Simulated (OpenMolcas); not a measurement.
# HCN (hydrogen cyanide), step by step

We compute a series of 8 runs (HF/cc-pVTZ, CASSCF(10,9)/cc-pVTZ, CASPT2(10,9)/cc-pVTZ, CASPT2[IPEA 0](10,9)/cc-pVTZ, SC-NEVPT2(10,9)/cc-pVTZ, PC-NEVPT2(10,9)/cc-pVTZ, MC-PDFT[tPBE](10,9)/cc-pVTZ, MC-PDFT[ftPBE](10,9)/cc-pVTZ) of HCN (hydrogen cyanide). 

The results are computed with OpenMolcas 26.06.

## (1) The molecule

HCN has 3 atoms, charge 0, and is taken as a singlet. SMILES: `C#N`. The shape is that of a PBE0-D4/def2-TZVP optimisation.

Bond lengths: C1–N2 1.146 Å, C1–H3 1.069 Å. Angles: N2–C1–H3 180.0°.

## (2) The energy at HF/cc-pVTZ (run 1)

step1.input reads:

```
&GATEWAY
  BASLIB = $CurrDir
  BASISSET
  C.cc-pVTZ....
  C1 -0.005600 -0.024400 -0.005600 angstrom
  End of Basis
  BASISSET
  N.cc-pVTZ....
  N2 0.252000 1.061000 0.255200 angstrom
  End of Basis
  BASISSET
  H.cc-pVTZ....
  H3 -0.246400 -1.036600 -0.249500 angstrom
  End of Basis

&SEWARD

&SCF
  PRORBITALS = 1 1
```

The basis set cc-pVTZ is read from a file made from the Basis Set Exchange's data (not shown).

Command:

```sh
$ export MOLCAS_MEM=1860
$ pymolcas step1.input > step1.log
```

The program printed:

```text
--- Start Module: gateway ---
[...]
--- Stop Module: gateway /rc=_RC_ALL_IS_WELL_ ---
--- Start Module: seward ---
[...]
      Basis functions           74
--- Stop Module: seward /rc=_RC_ALL_IS_WELL_ ---
[...]
--- Start Module: scf ---
[...]
       Convergence after  11 Iterations
[...]
::    Total SCF energy                                -92.9089643888
[...]
      Total spin, S                                     0.0000000000
[...]
      Total electronic charge=   14.000000
      Total            charge=   -0.000000
[...]
      Dipole Moment (debye):
      Origin of the operator (angstrom)=    0.1190    0.5005    0.1205
                   X= -7.3260E-01               Y= -3.0837E+00               Z= -7.4184E-01           Total=  3.2552E+00
      Quadrupole Moment (debye*angstrom):
[...]
--- Stop Module: scf /rc=_RC_ALL_IS_WELL_ ---
[...]
```

Wall time 3.3 s (1 thread of Arm Neoverse V2, shared host); peak memory 0.43 GiB.

## (3) A single-point energy at CASSCF(10,9)/cc-pVTZ (run 2)

step2.input reads:

```
* CHN CASSCF

&GATEWAY
 BasLib=$CurrDir
 BasisSet
 C.cc-pVTZ....
 C1 -0.005600 -0.024400 -0.005600 angstrom
 End of Basis
 BasisSet
 N.cc-pVTZ....
 N2 0.252000 1.061000 0.255200 angstrom
 End of Basis
 BasisSet
 H.cc-pVTZ....
 H3 -0.246400 -1.036600 -0.249500 angstrom
 End of Basis

&SEWARD

&RASSCF
 FileOrb=$CurrDir/step1.ScfOrb
 Spin=1
 Nactel=10 0 0
 Inactive=2
 Ras2=9
 OrbListing=Nothing
 OrbAppear=Compact
```

The basis set cc-pVTZ is read from a file made from the Basis Set Exchange's data (not shown).

Command:

```sh
$ export MOLCAS_MEM=1860
$ pymolcas step2.input > step2.log
```

The program printed:

```text
--- Start Module: gateway ---
[...]
--- Stop Module: gateway /rc=_RC_ALL_IS_WELL_ ---
--- Start Module: seward ---
[...]
      Basis functions           74
--- Stop Module: seward /rc=_RC_ALL_IS_WELL_ ---
[...]
--- Start Module: rasscf ---
[...]
      Number of active orbitals                  9
[...]
      Spin quantum number                      0.0
[...]
      Active orbitals                            9
[...]
      Number of CSFs                          5292
[...]
      Number of root(s) required                 1
[...]
      Convergence after 13 iterations
[...]
      printout of CI-coefficients larger than  0.05 for root  1
      energy=     -93.058481
      conf/sym  111111111     Coeff  Weight
             1  222220000  -0.96244 0.92629
             6  222200200   0.11527 0.01329
            28  222ud0ud0   0.10359 0.01073
            30  222uu0dd0   0.07916 0.00627
           190  222020020   0.11527 0.01329
      Natural orbitals and occupation numbers for root  1
      sym 1:   1.985577   1.997916   1.977098   1.942744   1.942744   0.021019   0.060606   0.060605   0.011691
      ************************************************************************************************************************
      *                                                    Final results                                                     *
[...]
::    RASSCF root number  1 Total energy:    -93.05848102
[...]
      Total electronic charge=   14.000000
      Total            charge=   -0.000000
[...]
      Dipole Moment (debye):
      Origin of the operator (angstrom)=    0.1190    0.5005    0.1205
                   X= -6.9406E-01               Y= -2.9214E+00               Z= -7.0282E-01           Total=  3.0839E+00
      Quadrupole Moment (debye*angstrom):
[...]
--- Stop Module: rasscf /rc=_RC_ALL_IS_WELL_ ---
[...]
```

It took 5.4 s on 1 thread of Arm Neoverse V2, shared host; peak memory 0.43 GiB.

Runs 3 to 5 aren't shown in full; the table further down has their settings and results.

## (4) A single-point energy at PC-NEVPT2(10,9)/cc-pVTZ (run 6)

step6.input reads:

```
* CHN NEVPT2
&GATEWAY
BasLib=$CurrDir
BasisSet
C.cc-pVTZ....
C1 -0.005600 -0.024400 -0.005600 angstrom
End of Basis
BasisSet
N.cc-pVTZ....
N2 0.252000 1.061000 0.255200 angstrom
End of Basis
BasisSet
H.cc-pVTZ....
H3 -0.246400 -1.036600 -0.249500 angstrom
End of Basis
&SEWARD
&RASSCF
FileOrb=$CurrDir/step2.RasOrb
Spin=1
Nactel=10 0 0
Inactive=2
Ras2=9
OrbListing=Nothing
OrbAppear=Compact
&CASPT2
PC-NEVPT2
Frozen=2
```

The basis set cc-pVTZ is read from a file made from the Basis Set Exchange's data (not shown).

Command:

```sh
$ export MOLCAS_MEM=1860
$ pymolcas step6.input > step6.log
```

The program printed:

```text
--- Start Module: gateway ---
[...]
      Basis functions           74
[...]
      Number of active orbitals                  9
[...]
      Spin quantum number                      0.0
[...]
      Active orbitals                            9
[...]
      Number of CSFs                          5292
[...]
      Number of root(s) required                 1
[...]
      Convergence after  6 iterations
[...]
      printout of CI-coefficients larger than  0.05 for root  1
      energy=     -93.058481
      conf/sym  111111111     Coeff  Weight
             1  222220000  -0.96244 0.92629
             6  222200200   0.11527 0.01329
            28  222ud0ud0   0.10359 0.01073
            30  222uu0dd0   0.07917 0.00627
           190  222020020   0.11527 0.01329
      Natural orbitals and occupation numbers for root  1
      sym 1:   1.985578   1.997916   1.977098   1.942747   1.942747   0.021019   0.060602   0.060602   0.011690
      ************************************************************************************************************************
      *                                                    Final results                                                     *
[...]
::    RASSCF root number  1 Total energy:    -93.05848102
[...]
      Total electronic charge=   14.000000
      Total            charge=   -0.000000
[...]
      Dipole Moment (debye):
      Origin of the operator (angstrom)=    0.1190    0.5005    0.1205
                   X= -6.9406E-01               Y= -2.9214E+00               Z= -7.0282E-01           Total=  3.0839E+00
      Quadrupole Moment (debye*angstrom):
[...]
      E2 (Variational):          -0.1776336271
[...]
      E2 (Variational):          -0.1750353025
      Total energy:             -93.2335163237
[...]
      Reference weight:           0.96210
[...]
::    PC-NEVPT2 Root  1     Total energy:    -93.23611465
[...]
```

Run time: 7.2 s. Hardware: 1 thread of Arm Neoverse V2, shared host; peak memory 0.43 GiB.

Run 7 isn't shown in full; the table further down has it.

## (5) A single-point energy at MC-PDFT[ftPBE](10,9)/cc-pVTZ (run 8)

step8.input reads:

```
&GATEWAY
BasLib
$CurrDir
BasisSet
C.cc-pVTZ....
C1 -0.005600 -0.024400 -0.005600 angstrom
End of Basis
BasisSet
N.cc-pVTZ....
N2 0.252000 1.061000 0.255200 angstrom
End of Basis
BasisSet
H.cc-pVTZ....
H3 -0.246400 -1.036600 -0.249500 angstrom
End of Basis
&SEWARD
&RASSCF
FileOrb
$CurrDir/step2.RasOrb
Spin
1
Nactel
10 0 0
Inactive
2
Ras2
9
OrbListing
Nothing
OrbAppear
Compact
&MCPDFT
KSDFT
FT:PBE
```

The basis set cc-pVTZ is read from a file made from the Basis Set Exchange's data (not shown).

Command:

```sh
$ export MOLCAS_MEM=1860
$ pymolcas step8.input > step8.log
```

The program printed:

```text
--- Start Module: gateway ---
[...]
--- Stop Module: gateway /rc=_RC_ALL_IS_WELL_ ---
[...]
      Basis functions           74
[...]
--- Start Module: rasscf ---
[...]
      Number of active orbitals                  9
[...]
      Spin quantum number                      0.0
[...]
      Active orbitals                            9
[...]
      Number of CSFs                          5292
[...]
      Number of root(s) required                 1
[...]
      Convergence after  6 iterations
[...]
      printout of CI-coefficients larger than  0.05 for root  1
      energy=     -93.058481
      conf/sym  111111111     Coeff  Weight
             1  222220000  -0.96244 0.92629
             6  222200200   0.11527 0.01329
            28  222ud0ud0   0.10359 0.01073
            30  222uu0dd0   0.07917 0.00627
           190  222020020   0.11527 0.01329
      Natural orbitals and occupation numbers for root  1
      sym 1:   1.985578   1.997916   1.977098   1.942747   1.942747   0.021019   0.060602   0.060602   0.011690
      ************************************************************************************************************************
      *                                                    Final results                                                     *
[...]
::    RASSCF root number  1 Total energy:    -93.05848102
[...]
      Total electronic charge=   14.000000
      Total            charge=   -0.000000
[...]
      Dipole Moment (debye):
      Origin of the operator (angstrom)=    0.1190    0.5005    0.1205
                   X= -6.9406E-01               Y= -2.9214E+00               Z= -7.0282E-01           Total=  3.0839E+00
      Quadrupole Moment (debye*angstrom):
[...]
--- Stop Module: rasscf /rc=_RC_ALL_IS_WELL_ ---
[...]
--- Start Module: mcpdft ---
[...]
::    MCPDFT root number  1 Total energy:    -93.34277644
[...]
```

It took 4.8 s on 1 thread of Arm Neoverse V2, shared host; peak memory 0.43 GiB.

## (6) All runs side by side

```csv
run,level,active rule,inactive,energy (Eh),dipole moment (D) of the reference,wall time
1,HF/cc-pVTZ,–,–,-92.908964,3.26,3.3 s
2,"CASSCF(10,9)/cc-pVTZ",full valence,2,-93.058481,3.08,5.4 s
3,"CASPT2(10,9)/cc-pVTZ",full valence,2,-93.251077,3.08,6 s
4,"CASPT2[IPEA 0](10,9)/cc-pVTZ",full valence,2,-93.252456,3.08,6 s
5,"SC-NEVPT2(10,9)/cc-pVTZ",full valence,2,-93.233516,3.08,7.2 s
6,"PC-NEVPT2(10,9)/cc-pVTZ",full valence,2,-93.236115,3.08,7.2 s
7,"MC-PDFT[tPBE](10,9)/cc-pVTZ",full valence,2,-93.310991,3.08,4.5 s
8,"MC-PDFT[ftPBE](10,9)/cc-pVTZ",full valence,2,-93.342776,3.08,4.8 s
```

## (7) Outcome

| quantity | value |
| --- | --- |
| run 8, MC-PDFT[ftPBE](10,9)/cc-pVTZ: total energy | -93.34278 Eh |
| run 8, MC-PDFT[ftPBE](10,9)/cc-pVTZ: dipole moment (CASSCF density) | 3.08 D |

In words: Below the HF energy at the same shape and in the same basis (cc-pVTZ): CASSCF(10,9) -149.5 mEh; CASPT2(10,9) -342.1 mEh; CASPT2[IPEA 0](10,9) -343.5 mEh; SC-NEVPT2(10,9) -324.6 mEh; PC-NEVPT2(10,9) -327.2 mEh. Active-space methods hold only the correlation inside their space unless a perturbation or CI step follows. All runs together took 45 s, the longest 7.2 s.
